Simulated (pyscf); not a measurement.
## Elimination: `[NH2][Ti]([NH2])([NH2])[NH2]` → `[NH3]` + `[NH]=[Ti]([NH2])[NH2]`

Gas phase, singlet surface, charge 0. Bonds broken: N1–Ti2, N3–H8. Bonds formed: N1–H8. PySCF, gas phase, ωB97X-D3(BJ)/def2-SVP geometries.

Transition state (Å):

```xyz
13

N      0.8048     0.3056    -1.3918
Ti    -0.3116    -0.0674     0.3171
N     -0.6549    -1.5647    -0.4864
N     -1.8040     1.0835     0.4549
N      0.7880    -0.2645     1.8405
H      0.4831     0.9803    -2.0807
H      1.8206     0.2928    -1.3544
H      0.1427    -0.8782    -1.2979
H     -0.9664    -2.4700    -0.8221
H     -2.7408     0.8867     0.1117
H     -1.8277     1.9399     1.0066
H      1.1593    -1.1410     2.1980
H      0.9891     0.4773     2.5097
```

One imaginary mode, 1708i cm⁻¹; descent along it reached the two sides named, in the forms told below.

```csv
bond,change,reactant side (Å),saddle,product side
N1–Ti2,breaks,1.879,2.075,2.211
N3–H8,breaks,1.016,1.329,2.9
N1–H8,forms,3.2,1.360,1.020
```

Electronic energies relative to the reactant's lowest minimum found (eV):

| level | barrier | reaction energy | reverse barrier |
|---|---|---|---|
| ωB97X-D3(BJ)/def2-TZVP | 1.63 | +2.18 | -0.55 |
| PBE/def2-TZVP | 1.37 | +1.97 | -0.60 |
| r²SCAN/def2-TZVP | 1.49 | +2.15 | -0.66 |
| B3LYP-D3(BJ)/def2-TZVP | 1.59 | +2.13 | -0.54 |
| PBE0-D3(BJ)/def2-TZVP | 1.50 | +2.14 | -0.64 |
| M06-2X/def2-TZVP | 1.65 | +2.31 | -0.66 |
| ωB97M-D3(BJ)/def2-TZVP | 1.61 | +2.07 | -0.46 |
| HF/def2-TZVP | 2.20 | +2.21 | -0.01 |

With ωB97M-D3(BJ)/def2-TZVP energies and thermal terms (ideal gas, 1 atm, RRHO with modes under 100 cm⁻¹ raised to 100, one conformer, R ln 2 for chiral ones without a mode under 150 cm⁻¹), in eV:

```json
[
 {"T (K)": "298", "ΔH‡": "1.49", "ΔG‡": "1.53", "ΔH": "+2.04", "ΔG": "+1.61"},
 {"T (K)": "600", "ΔH‡": "1.46", "ΔG‡": "1.58", "ΔH": "+1.99", "ΔG": "+1.18"},
 {"T (K)": "900", "ΔH‡": "1.44", "ΔG‡": "1.64", "ΔH": "+1.93", "ΔG": "+0.79"},
 {"T (K)": "1200", "ΔH‡": "1.42", "ΔG‡": "1.71", "ΔH": "+1.87", "ΔG": "+0.42"}
]
```

On the product side the descent ends in an adduct with a N–Ti contact, 1.52 eV under the separated species and 0.96 eV under the saddle at ωB97X-D3(BJ)/def2-TZVP. At ωB97X-D3(BJ)/def2-TZVP, PBE, r²SCAN, B3LYP-D3(BJ), PBE0-D3(BJ), M06-2X, ωB97M-D3(BJ)/def2-TZVP, HF the saddle lies under the separated products, which points to a path from their complex (located at ωB97X-D3(BJ) alone), and parting the products costs more than the saddle. What is counted as broken (N–Ti) persists as a longer contact in the product adduct; parting that adduct is a step of its own. At the saddle there is also a short H–Ti contact that neither side keeps. One saddle was located; it need not be the lowest between these sides.
